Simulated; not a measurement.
Two isomers of C4H7FO: A = `C/C=C(\F)OC`, B = `FC1CCOC1`.

Gas-phase electronic energies from the program, PBE0-D4/def2-TZVP geometries. CCSD(T)/CBS adds triple-zeta CCSD(T) − MP2 to the extrapolated MP2 energy (def2 sets, frozen cores). Functionals use def2-TZVPP. One conformer a species, not always the lowest.

A:

```xyz
13

C    -0.914    1.483   -1.526
C    -0.821    0.738   -0.240
C     0.278    0.168    0.227
F     1.424    0.158   -0.476
O     0.406   -0.396    1.427
C     0.942   -1.714    1.433
H    -1.670    1.042   -2.182
H     0.037    1.481   -2.058
H    -1.206    2.524   -1.359
H    -1.693    0.663    0.398
H     0.927   -2.042    2.470
H     1.968   -1.725    1.059
H     0.321   -2.381    0.827
```

B:

```xyz
13

F     1.902   -0.574   -0.094
C     0.922    0.290    0.386
C    -0.236   -0.520    0.929
C    -1.032   -0.783   -0.338
O    -0.940    0.424   -1.073
C     0.297    1.049   -0.776
H     1.405    0.937    1.121
H    -0.818    0.092    1.622
H     0.105   -1.417    1.446
H    -0.597   -1.618   -0.904
H    -2.088   -0.992   -0.163
H     0.973    1.015   -1.637
H     0.106    2.096   -0.519
```

Problem. Which is lower in electronic energy at CCSD(T)/CBS, and by how much? (Best estimate.)

Solution. The calculation gave: B, by 56.0 kJ/mol.

Problem. Give E(B) − E(A) in kJ/mol with r2SCAN-D4, MP2/def2-TZVPP, PBE0-D4, PBE-D4, ωB97M-V, B2PLYP, HF/def2-TZVPP. (Best estimate.)

Solution. The program gave: r2SCAN-D4 -45.6, MP2/def2-TZVPP -59.3, PBE0-D4 -57.1, PBE-D4 -44.1, ωB97M-V -54.1, B2PLYP -42.7, HF/def2-TZVPP -44.9. None reverses the order clearly.

Largest T1 diagnostic: 0.011.

In def2-TZVPP, CCSD(T) changes the Hartree–Fock value by −9.9 kJ/mol (the triples alone add +2.1 kJ/mol) and MP2 changes it by −14.4 kJ/mol. The D4 term adds −5.0 kJ/mol with B3LYP and −2.4 kJ/mol with PBE0; it sums over pairs of atoms, weighted by their polarisabilities, and B3LYP, whose exchange is more repulsive, gets the larger term.

B3LYP here is the variant with VWN-RPA as its local correlation; programs differ in this.

Wall-clock times of runs on species here (13 atoms): PBE0-D4/def2-TZVPP single point (2 runs), 2.9 to 5 s each; PBE-D4/def2-TZVPP single point (2 runs), 2.5 to 5.5 s each; wB97M-V/def2-TZVPP single point (2 runs), 11 to 16 s each; B97M-V/def2-TZVPP single point, 14 s; PBE0-D4/def2-TZVP vibrational analysis, 4.8 min; CCSD(T)/def2-TZVPP single point (2 runs), 5.7 to 7.5 min each. They ran on 4 threads of AMD EPYC 7R43 or Arm Neoverse V2. The hosts were shared with other jobs. The program was a development build.
